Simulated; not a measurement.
Ligand exchange: BH2(CH3) + C3H6Cl2 → BH2Cl + C4H9Cl

Species: BH2(CH3), singlet; C3H6Cl2 (2,2-dichloropropane) `CC(C)(Cl)Cl`, singlet; BH2Cl `BCl`, singlet; C4H9Cl (2-chloro-2-methylpropane) `CC(C)(C)Cl`, singlet. The partners trade CH3 for Cl: B–CH3 and C–Cl bonds give way to B–Cl and C–CH3.

Shapes, held fixed at every level: PBE0-D4/def2-TZVP. Programs: an electronic-structure code. The zero-point and thermal change to 298 K, harmonic and unscaled (PBE0-D4/def2-TZVP), is +6.1 kJ/mol.

```csv
level,kind,ΔH(298 K) (kJ/mol),less CCSD(T)/CBS estimate,core time (sum over the molecules)
BHLYP-D4/def2-TZVPP,global hybrid,-117.4,-0.2,30 s
wB97M-V/def2-TZVPP,range-separated hybrid,-114.1,+3.1,1.7 min
wB97X-V/def2-TZVPP,range-separated hybrid,-114.5,+2.7,69 s
B2PLYP/def2-TZVPP,double hybrid,-116.0,+1.2,55 s
CCSD/def2-SVP,coupled cluster or CI,-135.8,-18.6,–
CCSD(T)/def2-TZVPP,coupled cluster or CI,-121.3,-4.1,23 min
CCSD/def2-TZVPP,coupled cluster or CI,-122.0,-4.8,–
CCSD(T)/CBS estimate,coupled cluster or CI,-117.2,0.0,26 min
```

The highest level, CCSD(T)/CBS estimate, gives ΔH(298 K) = -117.2 kJ/mol; the levels span -135.8 to -114.1. The column of differences is taken from that level and isn't an error. No measured value is set beside it here. The CBS estimate extrapolates MP2 from def2-TZVPP and def2-QZVPP and adds CCSD(T) − MP2 in the triple-zeta set, cores frozen. Core time is wall time times threads, on shared x86 and Arm servers, and rough.

Cost: 28 of the runs behind this (inputs of 4 to 14 atoms) took 0.25 s to 3.1 min of wall time each (median 3.9 s), on 2 to 4 threads of Arm Neoverse V1 or Intel Xeon 6975P-C (where recorded). Some hosts were shared with other jobs. The program was a development build.
